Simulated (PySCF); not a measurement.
# C2H2S (ethynethiol): CCSD(T)/def2-SVPD

What is the vertical electron affinity of C2H2S (ethynethiol) at CCSD(T)/def2-SVPD? Input form: a Python script.

The results are computed with PySCF 2.14.0.

## Step 1: The structure to begin with

The species is C2H2S (5 atoms), typed as a singlet with charge 0. As SMILES, `C#CS`. Geometry: relaxed at PBE0-D4/def2-TZVP.

Bond lengths: C1–C2 1.204 Å, C2–S3 1.679 Å, C1–H4 1.064 Å, S3–H5 1.346 Å. Angles: C1–C2–S3 175.2°, C2–C1–H4 179.3°, C2–S3–H5 96.7°.

## Step 2: A single-point energy at CCSD(T)/def2-SVPD

The input, calc.py:

```python
from pyscf import gto, cc

mol = gto.Mole()
mol.atom = '''
C     -2.261624    -0.646286     0.003590
C      0.001323    -0.422732     0.049322
S      3.172661    -0.373410     0.157603
H     -4.264734    -0.819007    -0.041196
H      3.446671     2.122351    -0.247554
'''
mol.charge = 0
mol.verbose = 3
mol.basis = 'def2-svpd'
mol.unit = 'bohr'
mol.max_memory = 1860
mol.build()

mf = mol.RHF()
mf.conv_tol = 1e-10
mf.kernel()
if not mf.converged:
    mf = mf.newton().run(mf.mo_coeff, mf.mo_occ)

mycc = cc.CCSD(mf, frozen=7)
mycc.kernel()
e_t = mycc.ccsd_t()
etot = mycc.e_tot + e_t
print('Final energy', etot)
```

On the command line:

```sh
$ OMP_NUM_THREADS=1 python calc.py
```

What it wrote:

```text
converged SCF energy = -474.173027690259
E(CCSD) = -474.6006041054596  E_corr = -0.4275764152006701
CCSD(T) correction = -0.0189668230807938
Final energy -474.61957092854044
```

It took 21 s on 1 thread of Arm Neoverse V1, shared host; peak memory 0.34 GiB.

## Step 3: The doublet anion at the same level

The input, job.py:

```python
from pyscf import gto, cc

system = gto.Mole()
system.atom = '''
C     -2.261624    -0.646286     0.003590
C      0.001323    -0.422732     0.049322
S      3.172661    -0.373410     0.157603
H     -4.264734    -0.819007    -0.041196
H      3.446671     2.122351    -0.247554
'''
system.unit = 'bohr'
system.max_memory = 1860
system.verbose = 3
system.basis = 'def2-svpd'
system.charge = -1
system.spin = 1
system.build()

calc0 = system.UHF()
calc0.conv_tol = 1e-10
calc0.kernel()
if not calc0.converged:
    calc0 = calc0.newton().run(calc0.mo_coeff, calc0.mo_occ)

mycc = cc.CCSD(calc0, frozen=7)
mycc.kernel()
e_t = mycc.ccsd_t()
energy = mycc.e_tot + e_t
print('Final energy', energy)
```

On the command line:

```sh
$ OMP_NUM_THREADS=1 python job.py
```

What it wrote:

```text
converged SCF energy = -474.101646053797  <S^2> = 0.75213584  2S+1 = 2.0021347
E(UCCSD) = -474.5443382126066  E_corr = -0.4426921588101201
UCCSD(T) correction = -0.0210965446540304
Final energy -474.5654347572607
```

Run time: 2.2 min. Hardware: 1 thread of Arm Neoverse V1, shared host; peak memory 1.5 GiB.

## Step 4: Results

Level: CCSD(T)/def2-SVPD, 7 core orbitals frozen.

| quantity | value |
| --- | --- |
| singlet C2H2S: total energy | -474.61957 Eh |
| singlet C2H2S: dipole moment (Hartree–Fock density) | 0.93 D |
| singlet C2H2S: HOMO energy (Hartree–Fock orbitals) | -9.58 eV |
| singlet C2H2S: LUMO energy (Hartree–Fock orbitals) | 2.11 eV |
| singlet C2H2S: HOMO–LUMO gap (Hartree–Fock orbitals) | 11.69 eV |
| singlet C2H2S: correlation energy (7 core orbitals frozen) | -446.5 mEh |
| singlet C2H2S: (T) correction | -18.97 mEh |
| singlet C2H2S: T1 diagnostic | 0.013 |
| doublet anion: total energy | -474.56543 Eh |
| doublet anion: HOMO energy (Hartree–Fock orbitals) (highest over α and β) | 1.72 eV |
| doublet anion: LUMO energy (Hartree–Fock orbitals) (lowest over α and β) | 5.50 eV |
| doublet anion: correlation energy (7 core orbitals frozen) | -463.8 mEh |
| doublet anion: (T) correction | -21.10 mEh |
| doublet anion: ⟨S²⟩ | 0.752 |
| doublet anion: T1 diagnostic | 0.047 |
| vertical electron affinity (to the doublet anion) | -1.473 eV |

**Reading.** The anion lies 1.47 eV (142 kJ/mol) above the neutral: the electron isn't bound at this level, and such a value depends on the basis. The triples (singlet C2H2S) make up 4.2 % of the correlation energy. The T1 diagnostic (doublet anion) of 0.047 is above the customary mark of 0.045, so a single reference may not serve. The HOMO of this anion lies above zero, so its frontier levels hang on the basis. The triples (doublet anion) make up 4.5 % of the correlation energy. The HOMO (doublet anion) lies at positive energy, 1.72 eV: the electron is unbound at this level or held by a compact basis; values depend on the basis.
